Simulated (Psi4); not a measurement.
# SiS (SMILES [Si-]#[S+]) at M06-2X/6-311+G(d,p) (sweep point 8)

Aim: the vertical singlet–triplet gap of SiS at M06-2X/6-311+G** (sweep point 8), from 2 runs. Input form: a Python script.

Program for the calculation: Psi4 1.11.

4 further runs of the same task are left out: 4 set aside as unsound or not needed.

### 1 The molecule

The species is SiS (2 atoms), meant as a singlet with charge 0. SMILES: `[Si-]#[S+]`. The bond length is the measured one.

Bond lengths: Si1–S2 1.929 Å.

### 2 The energy at M06-2X/6-311+G(d,p) (sweep point 8)

The input, job.py:

```python
import psi4

psi4.set_memory(1600000000)
psi4.set_num_threads(1)
psi4.set_output_file('psi4.out', False)

mol = psi4.geometry("""
Si     0.000000     0.000000     0.000000
S      0.000000     0.000000     1.929321
symmetry c1
""")

psi4.set_options({
    'basis': '6-311+G**',
    'puream': True,
    'scf_type': 'pk',
    'dft_radial_points': 250,
    'dft_spherical_points': 1202,
})

e_tot, wfn = psi4.energy("m06-2x", return_wfn=True)
print('E =', round(e_tot, 9))
```

Command:

```sh
python job.py
```

psi4.out:

```text
Psi4 1.11 release

   => Loading Basis Set <=

    Name: 6-311+G**
    Role: ORBITAL
    Keyword: BASIS

         ---------------------------------------------------------
                                   SCF
                              RKS Reference
                        1 Threads,   1525 MiB Core
         ---------------------------------------------------------

  ==> Geometry <==

    Molecular point group: c1
    Full point group: C_inf_v

    Geometry (in Angstrom), charge = 0, multiplicity = 1:

       Center              X                  Y                   Z               Mass
    ------------   -----------------  -----------------  -----------------  -----------------
         SI           0.000000000000     0.000000000000    -1.028947783742    27.976926534650
         S            0.000000000000     0.000000000000     0.900373216258    31.972071174400

  Running in c1 symmetry.

  Rotational constants: A = ************  B =      0.30353  C =      0.30353 [cm^-1]
  Rotational constants: A = ************  B =   9099.53855  C =   9099.53855 [MHz]
  Nuclear repulsion =   61.439073741528752

  Charge       = 0
  Multiplicity = 1
  Electrons    = 30
  Nalpha       = 15
  Nbeta        = 15

  ==> Algorithm <==

  SCF Algorithm Type is PK.
  DIIS enabled.
  MOM disabled.
  Fractional occupation disabled.
  Guess Type is SAD.
  Energy threshold   = 1.00e-06
  Density threshold  = 1.00e-06
  Integral threshold = 1.00e-12

  ==> Primary Basis <==

  Basis Set: 6-311+G**
    Blend: 6-311+G**
    Number of shells: 28
    Number of basis functions: 60
    Number of Cartesian functions: 62
    Spherical Harmonics?: true
    Max angular momentum: 2

  ==> DFT Potential <==

   => LibXC <=

    Version 7.1.2

   => Composite Functional: M06-2X <=

    Deriv               =              1
    GGA                 =           TRUE
    Meta                =           TRUE

    Exchange Hybrid     =           TRUE
    MP2 Hybrid          =          FALSE

   => Exchange Functionals <=

    1.0000   XC_HYB_MGGA_X_M06_2X

   => Exact (HF) Exchange <=

    0.5400               HF

   => Correlation Functionals <=

    1.0000   XC_MGGA_C_M06_2X

   => LibXC Density Thresholds  <==

    XC_MGGA_C_M06_2X:  1.00E-12
    XC_HYB_MGGA_X_M06_2X:  1.00E-15

   => Molecular Quadrature <=

    Radial Scheme          =       TREUTLER
    Pruning Scheme         =           NONE
    Nuclear Scheme         =       TREUTLER

    Blocking Scheme        =         OCTREE
    BS radius alpha        =              1
    Pruning alpha          =              1
    Radial Points          =            250
    Spherical Points       =           1202
    Total Points           =         577726
    Total Blocks           =           4286
    Max Points             =            256
    Max Functions          =             58
    Weights Tolerance      =       1.00E-15

  ==> Integral Setup <==

  Using in-core PK algorithm.
   Calculation information:
      Number of atoms:                   2
      Number of AO shells:              28
      Number of primitives:             50
      Number of atomic orbitals:        62
      Number of basis functions:        60

      Integral cutoff                 1.00e-12
      Number of threads:                 1

  Performing in-core PK
  Using 3350730 doubles for integral storage.
  We computed 74672 shell quartets total.
  Whereas there are 82621 unique shell quartets.

  ==> DiskJK: Disk-Based J/K Matrices <==

    J tasked:                  Yes
    K tasked:                  Yes
    wK tasked:                  No
    Memory [MiB]:               98
    Schwarz Cutoff:          1E-12

  Cached 50.0% of DFT collocation blocks in 0.936 [GiB].

  Minimum eigenvalue in the overlap matrix is 2.2180903092E-03.
  Reciprocal condition number of the overlap matrix is 4.5932046441E-04.
    Using symmetric orthogonalization.

  ==> Pre-Iterations <==

  SCF Guess: Superposition of Atomic Densities via on-the-fly atomic UHF (no occupation information).

   -------------------------
    Irrep   Nso     Nmo
   -------------------------
     A         60      60
   -------------------------
    Total      60      60
   -------------------------

  ==> Iterations <==

                        Total Energy        Delta E     RMS |[F,P]|

   @RKS iter SAD:  -687.21011457603925   -6.87210e+02   0.00000e+00
   @RKS iter   1:  -687.60536796561905   -3.95253e-01   7.92428e-03 DIIS/ADIIS
   @RKS iter   2:  -687.54339701771028    6.19709e-02   7.88742e-03 DIIS/ADIIS
   @RKS iter   3:  -687.65780314312542   -1.14406e-01   2.38704e-03 DIIS/ADIIS
   @RKS iter   4:  -687.67164084746457   -1.38377e-02   1.68294e-04 DIIS/ADIIS
   @RKS iter   5:  -687.67168695586793   -4.61084e-05   5.28432e-05 DIIS
   @RKS iter   6:  -687.67169297503153   -6.01916e-06   9.85209e-06 DIIS
   @RKS iter   7:  -687.67169327068621   -2.95655e-07   2.01475e-06 DIIS
   @RKS iter   8:  -687.67169328174123   -1.10550e-08   1.56727e-07 DIIS
  Energy and wave function converged.

  ==> Post-Iterations <==

   Electrons on quadrature grid:
      Ntotal   =   30.0000000027 ; deviation = 2.741e-09

    Orbital Energies [Eh]
    ---------------------

    Doubly Occupied:

       1A    -89.885922     2A    -67.049356     3A     -8.253483
       4A     -6.171776     5A     -6.171449     6A     -6.171449
       7A     -5.597128     8A     -3.905617     9A     -3.905617
      10A     -3.903577    11A     -0.801520    12A     -0.500883
      13A     -0.343700    14A     -0.343700    15A     -0.335139

    Virtual:

      16A     -0.060406    17A     -0.060406    18A      0.017450
      19A      0.023083    20A      0.042801    21A      0.042801
      22A      0.068889    23A      0.084640    24A      0.084640
      25A      0.119204    26A      0.144969    27A      0.281967
      28A      0.295252    29A      0.295252    30A      0.353105
      31A      0.379883    32A      0.379883    33A      0.446244
      34A      0.548759    35A      0.548759    36A      0.595543
      37A      0.595546    38A      0.705737    39A      0.797173
      40A      0.849679    41A      0.849688    42A      0.990590
      43A      0.990590    44A      1.238697    45A      1.246365
      46A      1.246365    47A      1.336126    48A      1.712009
      49A      1.712009    50A      1.842464    51A      5.448260
      52A      7.942631    53A     11.426569    54A     11.426569
      55A     11.488058    56A     17.506096    57A     17.506096
      58A     17.566159    59A    141.019720    60A    189.234493

    Final Occupation by Irrep:
              A
    DOCC [    15 ]
    NA   [    15 ]
    NB   [    15 ]

  @RKS Final Energy:  -687.67169328174123

   => Energetics <=

    Nuclear Repulsion Energy =             61.4390737415287518
    One-Electron Energy =               -1073.6747530720556369
    Two-Electron Energy =                 346.6223952708926390
    DFT Exchange-Correlation Energy =     -22.0584092221070378
    Empirical Dispersion Energy =           0.0000000000000000
    VV10 Nonlocal Energy =                  0.0000000000000000
    Total Energy =                       -687.6716932817412271

Computation Completed

Properties will be evaluated at   0.000000,   0.000000,   0.000000 [a0]

Properties computed using the SCF density matrix

 Multipole Moments:

 ------------------------------------------------------------------------------------
     Multipole            Electronic (a.u.)      Nuclear  (a.u.)        Total (a.u.)
 ------------------------------------------------------------------------------------

 L = 1.  Multiply by 2.5417464519 to convert [e a0] to [Debye]
 Dipole X            :         -0.0000000            0.0000000           -0.0000000
 Dipole Y            :          0.0000000            0.0000000            0.0000000
 Dipole Z            :         -0.8282087            0.0013275           -0.8268812
 Magnitude           :                                                    0.8268812

 ------------------------------------------------------------------------------------

	total time  =         12 seconds =       0.20 minutes
```

On the terminal:

```text
E = -687.671693282
```

It took 13 s on 1 thread of Intel Xeon 6975P-C (Granite Rapids), shared host; peak memory 1.2 GiB.

### 3 The triplet at the same level

The input, calc.py:

```python
import psi4

psi4.set_memory(1600000000)
psi4.set_num_threads(1)
psi4.core.set_output_file('psi4.out', False)

geom = psi4.geometry("""
0 3
Si     0.000000     0.000000     0.000000
S      0.000000     0.000000     1.929321
symmetry c1
""")

options = {'reference': 'uks', 'puream': True, 'scf_type': 'pk', 'dft_radial_points': 250, 'dft_spherical_points': 1202, 'maxiter': 150}
psi4.set_options(options)

e_tot, wfn = psi4.energy("m06-2x/6-311+G**", return_wfn=True)
print(f'total energy {e_tot:.8f} hartree = {e_tot * 27.211386:.5f} eV')
```

Command:

```sh
python calc.py
```

psi4.out:

```text
=> Loading Basis Set <=

    Name: 6-311+G**
    Role: ORBITAL
    Keyword: BASIS

         ---------------------------------------------------------
                                   SCF
                              UKS Reference
                        1 Threads,   1525 MiB Core
         ---------------------------------------------------------

  ==> Geometry <==

    Molecular point group: c1
    Full point group: C_inf_v

    Geometry (in Angstrom), charge = 0, multiplicity = 3:

       Center              X                  Y                   Z               Mass
    ------------   -----------------  -----------------  -----------------  -----------------
         SI           0.000000000000     0.000000000000    -1.028947783742    27.976926534650
         S            0.000000000000     0.000000000000     0.900373216258    31.972071174400

  Running in c1 symmetry.

  Rotational constants: A = ************  B =      0.30353  C =      0.30353 [cm^-1]
  Rotational constants: A = ************  B =   9099.53855  C =   9099.53855 [MHz]
  Nuclear repulsion =   61.439073741528752

  Charge       = 0
  Multiplicity = 3
  Electrons    = 30
  Nalpha       = 16
  Nbeta        = 14

  ==> Algorithm <==

  SCF Algorithm Type is PK.
  DIIS enabled.
  MOM disabled.
  Fractional occupation disabled.
  Guess Type is SAD.
  Energy threshold   = 1.00e-06
  Density threshold  = 1.00e-06
  Integral threshold = 1.00e-12

  ==> Primary Basis <==

  Basis Set: 6-311+G**
    Blend: 6-311+G**
    Number of shells: 28
    Number of basis functions: 60
    Number of Cartesian functions: 62
    Spherical Harmonics?: true
    Max angular momentum: 2

  ==> DFT Potential <==

   => LibXC <=

    Version 7.1.2

   => Composite Functional: M06-2X <=

    Deriv               =              1
    GGA                 =           TRUE
    Meta                =           TRUE

    Exchange Hybrid     =           TRUE
    MP2 Hybrid          =          FALSE

   => Exchange Functionals <=

    1.0000   XC_HYB_MGGA_X_M06_2X

   => Exact (HF) Exchange <=

    0.5400               HF

   => Correlation Functionals <=

    1.0000   XC_MGGA_C_M06_2X

   => LibXC Density Thresholds  <==

    XC_MGGA_C_M06_2X:  1.00E-12
    XC_HYB_MGGA_X_M06_2X:  1.00E-15

   => Molecular Quadrature <=

    Radial Scheme          =       TREUTLER
    Pruning Scheme         =           NONE
    Nuclear Scheme         =       TREUTLER

    Blocking Scheme        =         OCTREE
    BS radius alpha        =              1
    Pruning alpha          =              1
    Radial Points          =            250
    Spherical Points       =           1202
    Total Points           =         577726
    Total Blocks           =           4286
    Max Points             =            256
    Max Functions          =             58
    Weights Tolerance      =       1.00E-15

  ==> Integral Setup <==

  Using in-core PK algorithm.
   Calculation information:
      Number of atoms:                   2
      Number of AO shells:              28
      Number of primitives:             50
      Number of atomic orbitals:        62
      Number of basis functions:        60

      Integral cutoff                 1.00e-12
      Number of threads:                 1

  Performing in-core PK
  Using 3350730 doubles for integral storage.
  We computed 74672 shell quartets total.
  Whereas there are 82621 unique shell quartets.

  ==> DiskJK: Disk-Based J/K Matrices <==

    J tasked:                  Yes
    K tasked:                  Yes
    wK tasked:                  No
    Memory [MiB]:               98
    Schwarz Cutoff:          1E-12

  Cached 50.0% of DFT collocation blocks in 0.936 [GiB].

  Minimum eigenvalue in the overlap matrix is 2.2180903092E-03.
  Reciprocal condition number of the overlap matrix is 4.5932046441E-04.
    Using symmetric orthogonalization.

  ==> Pre-Iterations <==

  SCF Guess: Superposition of Atomic Densities via on-the-fly atomic UHF (no occupation information).

   -------------------------
    Irrep   Nso     Nmo
   -------------------------
     A         60      60
   -------------------------
    Total      60      60
   -------------------------

  ==> Iterations <==

                        Total Energy        Delta E     RMS |[F,P]|

   @UKS iter SAD:  -687.21011457603913   -6.87210e+02   0.00000e+00
   @UKS iter   1:  -687.47585585970523   -2.65741e-01   7.84939e-03 ADIIS/DIIS
   @UKS iter   2:  -687.40895035631354    6.69055e-02   7.89715e-03 ADIIS/DIIS
   @UKS iter   3:  -687.53392596391029   -1.24976e-01   2.31975e-03 ADIIS/DIIS
   @UKS iter   4:  -687.54671116353234   -1.27852e-02   2.55252e-04 ADIIS/DIIS
   @UKS iter   5:  -687.54695740696479   -2.46243e-04   8.92595e-05 DIIS
   @UKS iter   6:  -687.54699590274913   -3.84958e-05   2.98054e-05 DIIS
   @UKS iter   7:  -687.54700731053481   -1.14078e-05   1.87841e-05 DIIS
   @UKS iter   8:  -687.54701370634825   -6.39581e-06   1.01326e-05 DIIS
   @UKS iter   9:  -687.54701668148982   -2.97514e-06   3.63793e-06 DIIS
   @UKS iter  10:  -687.54701706995934   -3.88470e-07   8.62215e-07 DIIS
  Energy and wave function converged.

  ==> Post-Iterations <==

   Electrons on quadrature grid:
      Nalpha   =   16.0000000014 ; deviation = 1.381e-09
      Nbeta    =   14.0000000014 ; deviation = 1.428e-09
      Ntotal   =   30.0000000028 ; deviation = 2.809e-09

   @Spin Contamination Metric:   1.443036389E-02
   @S^2 Expected:                2.000000000E+00
   @S^2 Observed:                2.014430364E+00
   @S   Expected:                1.000000000E+00
   @S   Observed:                1.000000000E+00

    Orbital Energies [Eh]
    ---------------------

    Alpha Occupied:

       1A    -89.900855     2A    -67.071319     3A     -8.265643
       4A     -6.191401     5A     -6.183058     6A     -6.182507
       7A     -5.616017     8A     -3.929571     9A     -3.928419
      10A     -3.926174    11A     -0.821145    12A     -0.539827
      13A     -0.381789    14A     -0.366717    15A     -0.353389
      16A     -0.209411

    Alpha Virtual:

      17A     -0.082647    18A      0.016189    19A      0.024991
      20A      0.040389    21A      0.049992    22A      0.070393
      23A      0.082778    24A      0.087861    25A      0.102094
      26A      0.148767    27A      0.276547    28A      0.291884
      29A      0.294890    30A      0.337413    31A      0.379430
      32A      0.380088    33A      0.432071    34A      0.494098
      35A      0.501490    36A      0.549489    37A      0.556447
      38A      0.683434    39A      0.781760    40A      0.841313
      41A      0.842545    42A      0.963899    43A      0.964638
      44A      1.190124    45A      1.193765    46A      1.214433
      47A      1.299334    48A      1.706706    49A      1.709198
      50A      1.821983    51A      5.422344    52A      7.930284
      53A     11.385675    54A     11.398198    55A     11.454913
      56A     17.490190    57A     17.495207    58A     17.544372
      59A    140.993587    60A    189.218346

    Beta Occupied:

       1A    -89.896080     2A    -67.061040     3A     -8.264403
       4A     -6.182742     5A     -6.181095     6A     -6.176738
       7A     -5.609956     8A     -3.921888     9A     -3.917024
      10A     -3.911801    11A     -0.793091    12A     -0.457934
      13A     -0.344119    14A     -0.329646

    Beta Virtual:

      15A     -0.179219    16A     -0.057591    17A     -0.042052
      18A     -0.002775    19A      0.017711    20A      0.051473
      21A      0.059351    22A      0.059867    23A      0.087891
      24A      0.095000    25A      0.111221    26A      0.151513
      27A      0.254770    28A      0.266282    29A      0.271831
      30A      0.338082    31A      0.373756    32A      0.377541
      33A      0.427946    34A      0.546258    35A      0.563487
      36A      0.616073    37A      0.616222    38A      0.697085
      39A      0.793518    40A      0.856253    41A      0.856418
      42A      0.985737    43A      0.998811    44A      1.173018
      45A      1.210020    46A      1.223167    47A      1.326772
      48A      1.710867    49A      1.724728    50A      1.850266
      51A      5.441030    52A      7.933729    53A     11.413413
      54A     11.423314    55A     11.474209    56A     17.495971
      57A     17.502760    58A     17.566247    59A    141.009954
      60A    189.226267

    Final Occupation by Irrep:
              A
    DOCC [    14 ]
    SOCC [     2 ]
    NA   [    16 ]
    NB   [    14 ]

  @UKS Final Energy:  -687.54701706995934

   => Energetics <=

    Nuclear Repulsion Energy =             61.4390737415287518
    One-Electron Energy =               -1073.1795690759900026
    Two-Electron Energy =                 346.2451044887162652
    DFT Exchange-Correlation Energy =     -22.0516262242143171
    Empirical Dispersion Energy =           0.0000000000000000
    VV10 Nonlocal Energy =                  0.0000000000000000
    Total Energy =                       -687.5470170699593382

  UHF NO Occupations:
  HONO-2 :   14  A 1.9956985
  HONO-1 :   15  A 1.0000000
  HONO-0 :   16  A 1.0000000
  LUNO+0 :   17  A 0.0043015
  LUNO+1 :   18  A 0.0016699
  LUNO+2 :   19  A 0.0011539
  LUNO+3 :   20  A 0.0000914

Computation Completed

Properties will be evaluated at   0.000000,   0.000000,   0.000000 [a0]

Properties computed using the SCF density matrix

 Multipole Moments:

 ------------------------------------------------------------------------------------
     Multipole            Electronic (a.u.)      Nuclear  (a.u.)        Total (a.u.)
 ------------------------------------------------------------------------------------

 L = 1.  Multiply by 2.5417464519 to convert [e a0] to [Debye]
 Dipole X            :         -0.0000003            0.0000000           -0.0000003
 Dipole Y            :          0.0000000            0.0000000            0.0000000
 Dipole Z            :         -1.0049570            0.0013275           -1.0036294
 Magnitude           :                                                    1.0036294

 ------------------------------------------------------------------------------------

	total time  =         20 seconds =       0.33 minutes
```

Standard output:

```text
total energy -687.54701707 hartree = -18709.10727 eV
```

It took 21 s on 1 thread of Intel Xeon 6975P-C (Granite Rapids), shared host; peak memory 1.2 GiB.

### 4 Outcome

Level: M06-2X/6-311+G** (sweep point 8).

| quantity | value |
| --- | --- |
| singlet: total energy | -687.67169 Eh |
| singlet: dipole moment | 2.10 D |
| singlet: HOMO energy | -9.12 eV |
| singlet: LUMO energy | -1.64 eV |
| singlet: HOMO–LUMO gap | 7.48 eV |
| triplet: total energy | -687.54702 Eh |
| triplet: dipole moment | 2.55 D |
| triplet: HOMO energy (highest over α and β) | -5.70 eV |
| triplet: LUMO energy (lowest over α and β) | -4.88 eV |
| triplet: ⟨S²⟩ | 2.014 |
| vertical energy of the triplet above the singlet | 3.393 eV |

What this shows: At this shape the triplet lies 3.39 eV (327 kJ/mol) above the singlet.
